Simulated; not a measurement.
in.yaml

```yaml
crystal:
  periodic: [false, false, false]
  atoms:
    - {symbol: Ta, position_ang: [0.000000, 0.000000, 0.343899]}
    - {symbol: Si, position_ang: [0.000000, 0.000000, -2.007508]}
    - {symbol: H, position_ang: [0.000000, 1.204455, -2.899960]}
    - {symbol: H, position_ang: [0.000000, -1.204455, -2.899960]}
basis:
  gaussian: {orbitals: def2-SVP}
magnetization: {spin_polarized: false, initial_magnetization: 1}
correlation: {method: bccd_t, electrons: outside_noble_gas}
```

```sh
$ dft run in.yaml --threads 1 --pin off --events-out ev --progress --plain --max-ram 2393MiB
```

**Question.** Roughly how long does this take on 1 thread of Arm Neoverse V1, shared host, and how much host memory?

**Answer.** 1.7 min wall and 0.22 GiB.

```
587 factors; integrals over basis functions are off by at most 1.2e-3 eV
mean field evaluation 1: about -9415.9464 eV, gradient 2.8e1 eV
mean field evaluation 2: about -9415.9499 eV, gradient 2.8e1 eV
mean field evaluation 4: about -9420.0962 eV, gradient 4.1e0 eV
mean field evaluation 8: about -9420.2311 eV, gradient 3.1e-1 eV
mean field evaluation 16: about -9420.2357 eV, gradient 1.3e-6 eV
mean field evaluation 32: about -9420.2956 eV, gradient 1.4e-4 eV
mean field evaluation 64: about -9418.9526 eV, gradient 5.0e-1 eV
mean field evaluation 96: about -9415.9464 eV, gradient 2.8e1 eV
mean field evaluation 128: about -9420.2818 eV, gradient 2.3e-3 eV
mean field evaluation 160: about -9419.4212 eV, gradient 3.8e-1 eV
...
mean field -9420.29629656 eV, -346.1895035926 hartree, gradient 1.4e-6 eV, S^2 0.750000; 42 other end points of the search recorded, 0 dependent functions left out
...
determinant -9420.29629656 eV, -346.1895035926 hartree, with singles and doubles -9426.76539259 eV, -346.4272384868 hartree
determinant -9420.29559062 eV, -346.1894776497 hartree, with singles and doubles -9426.81925896 eV, -346.4292180393 hartree
determinant -9420.29394071 eV, -346.1894170166 hartree, with singles and doubles -9426.72798838 eV, -346.4258639074 hartree
determinant -9420.29192732 eV, -346.1893430258 hartree, with singles and doubles -9426.80281497 eV, -346.4286137336 hartree
determinant -9420.28177311 eV, -346.1889698656 hartree, with singles and doubles -9426.72439035 eV, -346.4257316820 hartree
determinant -9420.23569112 eV, -346.1872763834 hartree, with singles and doubles -9426.84059081 eV, -346.4300019703 hartree
determinant -9419.61767577 eV, -346.1645647383 hartree, with singles and doubles -9425.81160282 eV, -346.3921873590 hartree
determinant -9419.43636457 eV, -346.1579016745 hartree, with singles and doubles -9425.84414877 eV, -346.3933834008 hartree
determinant -9419.43127704 eV, -346.1577147113 hartree, with singles and doubles -9425.84985710 eV, -346.3935931781 hartree
determinant -9419.15916167 eV, -346.1477146559 hartree, with singles and doubles -9425.37254146 eV, -346.3760521515 hartree
determinant -9419.09821387 eV, -346.1454748655 hartree, with singles and doubles -9424.97996035 eV, -346.3616250621 hartree
determinant -9419.09802934 eV, -346.1454680843 hartree, with singles and doubles -9424.98324853 eV, -346.3617459005 hartree
determinant -9419.02081633 eV, -346.1426305585 hartree, with singles and doubles -9425.26074158 eV, -346.3719435821 hartree
determinant -9418.98336532 eV, -346.1412542592 hartree, with singles and doubles -9425.16970773 eV, -346.3685981495 hartree
determinant -9418.95411631 eV, -346.1401793781 hartree, with singles and doubles -9425.19112981 eV, -346.3693853964 hartree
determinant -9418.90823154 eV, -346.1384931438 hartree, with singles and doubles -9425.19000637 eV, -346.3693441109 hartree
determinant -9418.64933973 eV, -346.1289790453 hartree, with singles and doubles -9424.96967443 eV, -346.3612470613 hartree
determinant -9417.97756369 eV, -346.1042917310 hartree, with singles and doubles -9424.02818516 eV, -346.3266479689 hartree
determinant -9417.96900021 eV, -346.1039770291 hartree, with singles and doubles -9424.04019944 eV, -346.3270894854 hartree
determinant -9417.77552592 eV, -346.0968669799 hartree, with singles and doubles -9423.74221810 eV, -346.3161388731 hartree
determinant -9417.64224891 eV, -346.0919691402 hartree, with singles and doubles -9424.06724457 eV, -346.3280833757 hartree
determinant -9417.61374858 eV, -346.0909217726 hartree, with singles and doubles -9423.70512204 eV, -346.3147756181 hartree
determinant -9417.33707592 eV, -346.0807542398 hartree, with singles and doubles -9423.53219767 eV, -346.3084207649 hartree
determinant -9417.25792634 eV, -346.0778455463 hartree, with singles and doubles -9423.26672417 eV, -346.2986647937 hartree
determinant -9417.14868560 eV, -346.0738310231 hartree, with singles and doubles -9423.08562315 eV, -346.2920094539 hartree
determinant -9420.29629656 eV, -346.1895035926 hartree, with singles and doubles -9426.84325047 eV, -346.4300997111 hartree
determinant -9420.29559062 eV, -346.1894776497 hartree, with singles and doubles -9426.90591257 eV, -346.4324025004 hartree
determinant -9420.29394071 eV, -346.1894170166 hartree, with singles and doubles -9426.73790356 eV, -346.4262282834 hartree
determinant -9420.29192732 eV, -346.1893430258 hartree, with singles and doubles -9426.87742545 eV, -346.4313556181 hartree
determinant -9420.28177311 eV, -346.1889698656 hartree, with singles and doubles -9426.73523018 eV, -346.4261300386 hartree
determinant -9420.23569112 eV, -346.1872763834 hartree, with singles and doubles -9426.93456377 eV, -346.4334554127 hartree
...
unrestricted determinant -9421.33971258 eV, -346.2278484237 hartree, S^2 2.2814
9 core orbitals not correlated: weight in the atoms' cores, before any rotation towards them, 0.999 or more for the frozen orbitals, at most 0.000 for the correlated occupied ones
reference -9420.23569112 eV, -346.1872763834 hartree; 6, 5 occupied and 45, 46 virtual orbitals, 587 factors
second order -5.68550708 eV of doubles, -0.01314583 eV of singles
...
cycle  14  -6.67910509 eV  change    4.3e-5 eV  update   4.2e-4
cycle  15  -6.67910426 eV  change    8.3e-7 eV  update   3.0e-4
cycle  16  -6.67925329 eV  change   -1.5e-4 eV  update   2.1e-4
cycle  17  -6.67917097 eV  change    8.2e-5 eV  update   1.5e-4
cycle  18  -6.67916705 eV  change    3.9e-6 eV  update   1.1e-4
cycle  19  -6.67915710 eV  change    9.9e-6 eV  update   7.9e-5
cycle  20  -6.67913412 eV  change    2.3e-5 eV  update   5.5e-5
cycle  21  -6.67913782 eV  change   -3.7e-6 eV  update   3.6e-5
cycle  22  -6.67914596 eV  change   -8.1e-6 eV  update   2.1e-5
cycle  23  -6.67913977 eV  change    6.2e-6 eV  update   1.2e-5
perturbative correction -0.39541032 eV, -0.0145310613 hartree
WARN: the results are in doubt because among natural orbitals the method converges to other amplitudes
Total energy: -9427.31024120 eV, -346.4472613038 hartree
In doubt: among natural orbitals the method converges to other amplitudes
```

The singles that turn the determinant into the Brueckner one have T1 = 0.161.
